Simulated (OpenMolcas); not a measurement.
# A workflow on [NH2]− (SMILES [NH2-])

We compute the energy (HF/6-31G), then the energy (FCI/6-31G), then the excited states of [NH2]−. 

The calculation is run with OpenMolcas 26.06.

1 further run of the same task is left out (set aside as unsound or not needed).

## (1) The molecule

[NH2]− has 3 atoms, charge -1, and is taken as a singlet. SMILES: `[NH2-]`. The shape is that of a PBE0-D4/def2-TZVPD optimisation.

Bond lengths: N1–H2 1.027 Å, N1–H3 1.027 Å. Angles: H2–N1–H3 101.8°.

## (2) The energy at HF/6-31G (run 1)

The input, step1.input:

```
>>> EXPORT MOLCAS_PRINT=2

&GATEWAY
  BasLib
  $CurrDir
  Coord
  3
  bohr
  N      0.64666428    -0.38361440     0.31879680
  H      0.23716063     1.51404857     0.29479728
  H     -0.88382491    -1.13043417    -0.61359407
  Basis
  6-31G
  Group
  NoSym

&SEWARD

&SCF
  Charge
  -1
  PrOrbitals
  1 1
```

The basis set 6-31G is read from a file made from the Basis Set Exchange's data (not shown).

Run with:

```bash
$ export MOLCAS_MEM=1860
$ pymolcas step1.input > step1.log
```

Output:

```text
--- Start Module: gateway ---
[...]
--- Stop Module: gateway /rc=_RC_ALL_IS_WELL_ ---
--- Start Module: seward ---
[...]
      Basis functions           13
--- Stop Module: seward /rc=_RC_ALL_IS_WELL_ ---
--- Start Module: scf ---
[...]
       Convergence after  13 Iterations
[...]
::    Total SCF energy                                -55.4556503424
[...]
      Total spin, S                                     0.0000000000
[...]
      Total electronic charge=   10.000000
      Total            charge=   -1.000000
[...]
      Dipole Moment (debye):
      Origin of the operator (angstrom)=    0.2776   -0.1647    0.1369
                   X= -1.4128E+00               Y=  8.3814E-01               Z= -6.9647E-01           Total=  1.7842E+00
      Center of Charge (angstrom)
[...]
--- Stop Module: scf /rc=_RC_ALL_IS_WELL_ ---
[...]
```

Wall time 2.3 s (1 thread of Arm Neoverse N1, shared host); peak memory 0.37 GiB.

## (3) A single-point energy at FCI/6-31G (run 2)

The input, step2.inp:

```
* H2N full CI

&gateway
  baslib=$CurrDir
  coord
  3
  bohr
  N      0.64666428    -0.38361440     0.31879680
  H      0.23716063     1.51404857     0.29479728
  H     -0.88382491    -1.13043417    -0.61359407
  basis=6-31G
  group=NoSym

&seward

&rasscf
  fileorb=$CurrDir/step1.ScfOrb
  spin=1
  nactel=8 0 0
  inactive=1
  ras2=12
  ciroot=3 3 1
  orblisting=Nothing
  cionly
```

The basis set 6-31G is read from a file made from the Basis Set Exchange's data (not shown).

Run with:

```bash
$ export MOLCAS_MEM=1860
$ pymolcas step2.inp > step2.log
```

Output:

```text
--- Start Module: gateway ---
[...]
--- Stop Module: gateway /rc=_RC_ALL_IS_WELL_ ---
--- Start Module: seward ---
[...]
      Basis functions           13
--- Stop Module: seward /rc=_RC_ALL_IS_WELL_ ---
--- Start Module: rasscf ---
[...]
      Number of active orbitals                 12
[...]
      Spin quantum number                      0.0
[...]
      Active orbitals                           12
[...]
      Number of CSFs                         70785
[...]
      Number of root(s) required                 3
[...]
      printout of CI-coefficients larger than  0.05 for root  1
      energy=     -55.582093
      conf/sym  111111111111     Coeff  Weight
             1  222200000000   0.97245 0.94565
            25  2ud2ud000000  -0.05432 0.00295
            63  202202000000  -0.05097 0.00260
          1368  222000020000  -0.05895 0.00348
[...]
      Natural orbitals and occupation numbers for root  1
      sym 1:   1.984252   1.963907   1.964763   1.976328   0.030225   0.031549   0.005379   0.021472   0.014935   0.003964
               0.001804   0.001423
      Natural orbitals and occupation numbers for root  2
      sym 1:   1.986564   1.957926   1.971367   0.992805   0.995195   0.043592   0.006053   0.008507   0.018368   0.012018
               0.003913   0.003691
      Natural orbitals and occupation numbers for root  3
      sym 1:   1.985656   1.970912   1.959825   0.992765   0.045638   0.992453   0.005731   0.008515   0.014588   0.005496
               0.015103   0.003317
[...]
::    RASSCF root number  1 Total energy:    -55.58209283
::    RASSCF root number  2 Total energy:    -55.41006731
::    RASSCF root number  3 Total energy:    -55.33289926
[...]
      Total electronic charge=   10.000000
      Total            charge=   -1.000000
[...]
      Dipole Moment (debye):
      Origin of the operator (angstrom)=    0.2776   -0.1647    0.1369
                   X=  5.2466E-01               Y= -3.1136E-01               Z=  2.5864E-01           Total=  6.6266E-01
      Center of Charge (angstrom)
[...]
--- Stop Module: rasscf /rc=_RC_ALL_IS_WELL_ ---
[...]
```

It took 9.6 s on 1 thread of Arm Neoverse N1, shared host; peak memory 0.37 GiB.

The roots found:

```csv
excited state,energy (eV)
1,4.681
2,6.781
```

## (4) The excited states at FCI/6-31G (run 3)

The input, step3.input:

```
>>> EXPORT MOLCAS_PRINT=2

&GATEWAY
 BASLIB = $CurrDir
 COORD
 3
 bohr
 N      0.64666428    -0.38361440     0.31879680
 H      0.23716063     1.51404857     0.29479728
 H     -0.88382491    -1.13043417    -0.61359407
 BASIS = 6-31G
 GROUP = NoSym

&SEWARD

&RASSCF
 FILEORB = $CurrDir/step1.ScfOrb
 SPIN = 1
 NACTEL = 8 0 0
 INACTIVE = 1
 RAS2 = 12
 CIROOT = 4 4 1
 ORBLISTING = Nothing
 CIONLY

&RASSI
 NROFJOBIPHS = 1 all
```

The basis set 6-31G is read from a file made from the Basis Set Exchange's data (not shown).

Run with:

```bash
$ export MOLCAS_MEM=1860
$ pymolcas step3.input > step3.log
```

Output:

```text
--- Start Module: gateway ---
[...]
      Basis functions           13
[...]
      Number of active orbitals                 12
[...]
      Spin quantum number                      0.0
[...]
      Active orbitals                           12
[...]
      Number of CSFs                         70785
[...]
      Number of root(s) required                 4
[...]
      printout of CI-coefficients larger than  0.05 for root  1
      energy=     -55.582093
      conf/sym  111111111111     Coeff  Weight
             1  222200000000  -0.97245 0.94565
            25  2ud2ud000000   0.05432 0.00295
            63  202202000000   0.05097 0.00260
          1368  222000020000   0.05895 0.00348
[...]
      Natural orbitals and occupation numbers for root  1
      sym 1:   1.984252   1.963907   1.964763   1.976327   0.030226   0.031549   0.005379   0.021472   0.014935   0.003964
               0.001804   0.001423
      Natural orbitals and occupation numbers for root  2
      sym 1:   1.986564   1.957926   1.971367   0.992805   0.995195   0.043592   0.006053   0.008507   0.018368   0.012018
               0.003913   0.003691
      Natural orbitals and occupation numbers for root  3
      sym 1:   1.985656   1.970912   1.959825   0.992765   0.045638   0.992453   0.005731   0.008515   0.014588   0.005496
               0.015103   0.003317
      Natural orbitals and occupation numbers for root  4
      sym 1:   1.980674   1.948222   0.797893   1.973198   1.194875   0.048290   0.005547   0.021752   0.007679   0.014093
               0.004341   0.003436
[...]
::    RASSCF root number  1 Total energy:    -55.58209283
::    RASSCF root number  2 Total energy:    -55.41006731
[...]
      Dipole Moment (debye):
      Origin of the operator (angstrom)=    0.2776   -0.1647    0.1369
                   X=  9.6664E-01               Y= -5.7338E-01               Z=  4.7655E-01           Total=  1.2208E+00
      Center of Charge (angstrom)
[...]
::    RASSI State    1     Total energy:     -55.58209282676827
::    RASSI State    2     Total energy:     -55.41006731261578
::    RASSI State    3     Total energy:     -55.33289926220631
::    RASSI State    4     Total energy:     -55.31584654552675
[...]
  SPIN-FREE ENERGIES:
  (Shifted by EMIN (a.u.) =        -55.5820928268)
 SF State       Relative EMIN(au)   Rel lowest level(eV)    D:o, cm**(-1)
     1             0.0000000000        0.0000000000              0.0000
     2             0.1720255142        4.6810527098          37755.2363
     3             0.2491935646        6.7809023353          54691.6657
     4             0.2662462812        7.2449303954          58434.3044
[...]
```

Run time: 65 s. Hardware: 1 thread of Arm Neoverse N1, shared host; peak memory 0.37 GiB.

The roots found:

```csv
excited state,energy (eV),strength
1,4.681,0.0061
2,6.781,0.0000
3,7.245,0.1355
```

## (5) Summary of results

```
                                                              quantity         value
                                         run 1, HF/6-31G: total energy  -55.45565 Eh
                                          run 1, HF/6-31G: HOMO energy      -0.01 eV
                                          run 1, HF/6-31G: LUMO energy      14.14 eV
run 1, HF/6-31G: HOMO–LUMO gap (to an unbound level, set by the basis)      14.15 eV
                                        run 2, FCI/6-31G: total energy  -55.58209 Eh
   run 2, FCI/6-31G: lowest excitation energy within this active space       4.68 eV
```

For an anion, states without diffuse functions may be basis-held continuum. The brightest of the 3 transitions from the ground state lies at 7.24 eV (171 nm, f = 0.135); the lowest, at 4.68 eV, has f = 0.006. Mulliken charges (run 3, FCI/6-31G) run from -1.09 on N1 to +0.05 on H2.
